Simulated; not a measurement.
## Nudged elastic band run: CH₇OSi

Input:

```yaml
crystal:
  periodic: [false, false, false]
  atoms:
    - { symbol: Si, position_ang: [-0.018122, -0.053045, -0.463541] }
    - { symbol: H, position_ang: [-0.024561, -0.201801, 1.022233] }
    - { symbol: H, position_ang: [1.377619, 0.105565, -0.941705] }
    - { symbol: O, position_ang: [-0.826315, 1.309818, -0.970174] }
    - { symbol: H, position_ang: [-1.757933, 1.361217, -0.729066] }
    - { symbol: H, position_ang: [-0.597361, -1.302035, -1.044334] }
    - { symbol: C, position_ang: [-0.0011, 0.024976, 4.029313] }
    - { symbol: H, position_ang: [-0.599764, -0.864452, 4.179625] }
    - { symbol: H, position_ang: [1.076747, -0.051953, 3.964373] }
    - { symbol: H, position_ang: [-0.48041, 0.991212, 3.941176] }
magnetization:
  spin_polarized: true
  initial_magnetization: 1
basis:
  gaussian: { orbitals: "6-31G*" }
hamiltonian:
  xc: pbe0
neb:
  order_check: false
  images: 7
  f_tol: 0.05
  max_iterations: 25
  final_atoms:
    - { symbol: Si, position_ang: [-0.08945044, 0.03410135, -0.7003806] }
    - { symbol: H, position_ang: [0.02397151, 0.01036444, 2.63719373] }
    - { symbol: H, position_ang: [1.33106666, 0.10513417, -1.14459515] }
    - { symbol: O, position_ang: [-0.85224206, 1.3202932, -1.44291454] }
    - { symbol: H, position_ang: [-1.79752425, 1.39322384, -1.26587513] }
    - { symbol: H, position_ang: [-0.67763574, -1.287031, -1.10602423] }
    - { symbol: C, position_ang: [0.04684729, -0.04944049, 3.72916793] }
    - { symbol: H, position_ang: [-0.49604967, -0.93892499, 4.05826695] }
    - { symbol: H, position_ang: [1.08337169, -0.10965911, 4.07003053] }
    - { symbol: H, position_ang: [-0.42355497, 0.84144059, 4.15303051] }
  initial_path:
    images:
      - { positions_ang: [[-0.018122, -0.053045, -0.463541], [-0.024561, -0.201801, 1.022233], [1.377619, 0.105565, -0.941705], [-0.826315, 1.309818, -0.970174], [-1.757933, 1.361217, -0.729066], [-0.597361, -1.302035, -1.044334], [-0.0011, 0.024976, 4.029313], [-0.599764, -0.864452, 4.179625], [1.076747, -0.051953, 3.964373], [-0.48041, 0.991212, 3.941176]] }
      - { positions_ang: [[-0.01392871, -0.03925741, -0.34775666], [-0.01836632, -0.15159046, 1.19407297], [1.37696529, 0.07950423, -0.82824549], [-0.81761391, 1.32610238, -0.86678572], [-1.75589751, 1.30733917, -0.74143806], [-0.62075257, -1.27342479, -0.90527669], [-0.00044764, 0.01786065, 3.80188226], [-0.59095053, -0.86933097, 4.00697664], [1.0693073, -0.05266608, 3.84554001], [-0.47951541, 0.97496529, 3.82893074]] }
      - { positions_ang: [[-0.00973543, -0.02546983, -0.23197233], [-0.01217164, -0.10137991, 1.36591294], [1.37631158, 0.05344347, -0.71478598], [-0.80891281, 1.34238677, -0.76339744], [-1.75386201, 1.25346134, -0.75381011], [-0.64414413, -1.24481459, -0.76621937], [0.00020472, 0.01074529, 3.57445151], [-0.58213706, -0.87420995, 3.83432828], [1.06186761, -0.05337916, 3.72670701], [-0.47862082, 0.95871857, 3.71668548]] }
      - { positions_ang: [[-0.00554214, -0.01168224, -0.11618799], [-0.00597697, -0.05116937, 1.53775291], [1.37565787, 0.0273827, -0.60132646], [-0.80021172, 1.35867115, -0.66000916], [-1.75182652, 1.1995835, -0.76618217], [-0.6675357, -1.21620438, -0.62716206], [0.00085708, 0.00362994, 3.34702077], [-0.57332359, -0.87908892, 3.66167993], [1.05442791, -0.05409224, 3.60787402], [-0.47772622, 0.94247186, 3.60444022]] }
      - { positions_ang: [[-0.00134885, 0.00210535, -0.00040366], [0.00021771, -0.00095882, 1.70959288], [1.37500416, 0.00132194, -0.48786695], [-0.79151062, 1.37495553, -0.55662088], [-1.74979103, 1.14570567, -0.77855422], [-0.69092726, -1.18759418, -0.48810474], [0.00150944, -0.00348542, 3.11959002], [-0.56451012, -0.88396789, 3.48903157], [1.04698821, -0.05480532, 3.48904103], [-0.47683163, 0.92622514, 3.49219495]] }
      - { positions_ang: [[-0.02337425, 0.01010435, -0.17539789], [0.00615616, 0.00187199, 1.94149309], [1.36401978, 0.027275, -0.652049], [-0.80669348, 1.36128995, -0.77819429], [-1.76172433, 1.20758522, -0.90038445], [-0.68760438, -1.21245338, -0.64258462], [0.0128439, -0.01497418, 3.2719845], [-0.54739501, -0.89770717, 3.63134041], [1.05608408, -0.06851877, 3.6342884], [-0.46351247, 0.905029, 3.65740384]] }
      - { positions_ang: [[-0.04539964, 0.01810335, -0.35039213], [0.01209461, 0.00470281, 2.17339331], [1.35303541, 0.05322805, -0.81623105], [-0.82187634, 1.34762437, -0.99976771], [-1.77365764, 1.26946476, -1.02221468], [-0.6842815, -1.23731259, -0.79706449], [0.02417836, -0.02646295, 3.42437898], [-0.5302799, -0.91144644, 3.77364926], [1.06517995, -0.08223222, 3.77953578], [-0.4501933, 0.88383286, 3.82261273]] }
      - { positions_ang: [[-0.06742504, 0.02610235, -0.52538636], [0.01803306, 0.00753363, 2.40529352], [1.34205104, 0.07918111, -0.9804131], [-0.8370592, 1.33395878, -1.22134113], [-1.78559095, 1.3313443, -1.1440449], [-0.68095862, -1.26217179, -0.95154436], [0.03551283, -0.03795172, 3.57677345], [-0.51316479, -0.92518572, 3.9159581], [1.07427582, -0.09594567, 3.92478315], [-0.43687414, 0.86263672, 3.98782162]] }
      - { positions_ang: [[-0.08945044, 0.03410135, -0.7003806], [0.02397151, 0.01036444, 2.63719373], [1.33106666, 0.10513417, -1.14459515], [-0.85224206, 1.3202932, -1.44291454], [-1.79752425, 1.39322384, -1.26587513], [-0.67763574, -1.287031, -1.10602423], [0.04684729, -0.04944049, 3.72916793], [-0.49604967, -0.93892499, 4.05826695], [1.08337169, -0.10965911, 4.07003053], [-0.42355497, 0.84144059, 4.15303051]] }
```

Launched with:

```bash
$ dft run input.yaml --threads 1 --pin off --max-ram 2048MiB --backend cpu --events-out ev --progress --plain --runs-dir out
```

Output, in part (warnings, iteration lines, the closing report on the highest movable image, with atoms numbered from 0):

```
NEB end point (image 0): max|allowed force component| = 1.368e-2 eV/Å (the criterion of neb.relax_end_points is 1.000e-2)
NEB end point (image 8): max|allowed force component| = 2.811e-2 eV/Å (the criterion of neb.relax_end_points is 1.000e-2)
NEB iter   1: max|band force component| = 3.026e0 eV/Å  barrier→ = 0.3354 eV  barrier← = 1.1518 eV  Δτ_max = 0.1984 Å  (242 SCF iters)
NEB iter   2: max|band force component| = 1.931e0 eV/Å  barrier→ = 0.2143 eV  barrier← = 1.0307 eV  Δτ_max = 0.1997 Å  (206 SCF iters)
NEB iter   3: max|band force component| = 5.011e0 eV/Å  barrier→ = 0.1726 eV  barrier← = 0.9890 eV  Δτ_max = 0.0999 Å  (202 SCF iters)
NEB iter   4: max|band force component| = 2.586e0 eV/Å  barrier→ = 0.2463 eV  barrier← = 1.0627 eV  Δτ_max = 0.0982 Å  (198 SCF iters)
NEB iter   5: max|band force component| = 6.558e-1 eV/Å  barrier→ = 0.1636 eV  barrier← = 0.9799 eV  Δτ_max = 0.1339 Å  (194 SCF iters)
NEB iter   6: max|band force component| = 3.104e-1 eV/Å  barrier→ = 0.0913 eV  barrier← = 0.9077 eV  CI = image 3  Δτ_max = 0.1945 Å  (196 SCF iters)
NEB iter   7: max|band force component| = 1.019e0 eV/Å  barrier→ = 0.2156 eV  barrier← = 1.0320 eV  CI = image 3  Δτ_max = 0.0998 Å  (192 SCF iters)
NEB iter   8: max|band force component| = 7.455e-1 eV/Å  barrier→ = 0.2177 eV  barrier← = 1.0341 eV  CI = image 3  Δτ_max = 0.1000 Å  (191 SCF iters)
NEB iter   9: max|band force component| = 1.166e0 eV/Å  barrier→ = 0.2262 eV  barrier← = 1.0426 eV  CI = image 3  Δτ_max = 0.0500 Å  (194 SCF iters)
NEB iter  10: max|band force component| = 3.003e-1 eV/Å  barrier→ = 0.2319 eV  barrier← = 1.0483 eV  CI = image 3  Δτ_max = 0.1006 Å  (187 SCF iters)
NEB iter  11: max|band force component| = 1.250e-1 eV/Å  barrier→ = 0.2267 eV  barrier← = 1.0431 eV  CI = image 3  Δτ_max = 0.0744 Å  (192 SCF iters)
NEB iter  12: max|band force component| = 2.016e-1 eV/Å  barrier→ = 0.2253 eV  barrier← = 1.0417 eV  CI = image 3  Δτ_max = 0.0380 Å  (184 SCF iters)
NEB iter  13: max|band force component| = 8.106e-2 eV/Å  barrier→ = 0.2241 eV  barrier← = 1.0405 eV  CI = image 3  Δτ_max = 0.0288 Å  (182 SCF iters)
NEB iter  14: max|band force component| = 6.652e-2 eV/Å  barrier→ = 0.2228 eV  barrier← = 1.0392 eV  CI = image 3  Δτ_max = 0.0754 Å  (185 SCF iters)
NEB iter  15: max|band force component| = 7.530e-1 eV/Å  barrier→ = 0.2220 eV  barrier← = 1.0384 eV  CI = image 3  Δτ_max = 0.0379 Å  (184 SCF iters)
NEB iter  16: max|band force component| = 1.280e-1 eV/Å  barrier→ = 0.2215 eV  barrier← = 1.0379 eV  CI = image 3  Δτ_max = 0.0655 Å  (186 SCF iters)
NEB iter  17: max|band force component| = 1.109e0 eV/Å  barrier→ = 0.2213 eV  barrier← = 1.0377 eV  CI = image 3  Δτ_max = 0.0329 Å  (179 SCF iters)
NEB iter  18: max|band force component| = 5.562e-2 eV/Å  barrier→ = 0.2212 eV  barrier← = 1.0376 eV  CI = image 3  Δτ_max = 0.0266 Å  (180 SCF iters)
NEB iter  19: max|band force component| = 2.468e-2 eV/Å  barrier→ = 0.2212 eV  barrier← = 1.0376 eV  CI = image 3  Δτ_max = 0.0000 Å  (365 SCF iters)
Total energy: -11066.41083612 eV, -406.6830971446 hartree
Atom 0 at    -0.031410    -0.009435     0.002483 Å, force     0.001645     0.006763    -0.000770 eV/Å
Atom 1 at    -0.070397     0.043519     1.613243 Å, force     0.001602    -0.001590     0.000043 eV/Å
Atom 2 at     1.386127     0.043768    -0.444615 Å, force     0.002330     0.001377    -0.001906 eV/Å
Atom 3 at    -0.782842     1.273134    -0.755857 Å, force    -0.006430    -0.011539     0.010027 eV/Å
Atom 4 at    -1.732993     1.340267    -0.607415 Å, force     0.004087     0.005885    -0.006304 eV/Å
Atom 5 at    -0.621686    -1.322222    -0.414844 Å, force    -0.002261    -0.001992    -0.001784 eV/Å
Atom 6 at    -0.005796    -0.008965     3.237517 Å, force    -0.002855     0.004667     0.003251 eV/Å
Atom 7 at    -0.561148    -0.918401     3.452163 Å, force     0.002789     0.002625    -0.000539 eV/Å
Atom 8 at     1.066303    -0.048290     3.411642 Å, force    -0.003361    -0.001999    -0.000314 eV/Å
Atom 9 at    -0.497359     0.926127     3.493583 Å, force     0.002454    -0.004197    -0.001704 eV/Å
Dipole moment:    -0.273399    -0.084625     0.194516 e Å
```

The run converged. A vibrational analysis at the climbing image gives one clearly imaginary mode, 871i cm⁻¹: a first-order saddle point.

Final band (atoms are numbered from 1 in the order of the input):

```tsv
image	path coordinate (Å)	energy (kJ/mol)	Si1–H2 (Å)	H2–C7 (Å)
0	0.00	0.0	1.49	3.02
1	0.68	0.3	1.49	2.75
2	1.36	3.8	1.49	2.33
3	2.04	21.3	1.61	1.63
4	2.52	-52.4	2.16	1.12
5	3.01	-68.8	2.47	1.10
6	3.49	-75.6	2.76	1.09
7	3.97	-78.2	3.06	1.09
8	4.45	-78.8	3.34	1.09
```

Time of the run: 11 min on 1 thread of AMD EPYC 7R43 64-Core Processor (Zen 3), on a shared host, peak memory 0.17 GiB.
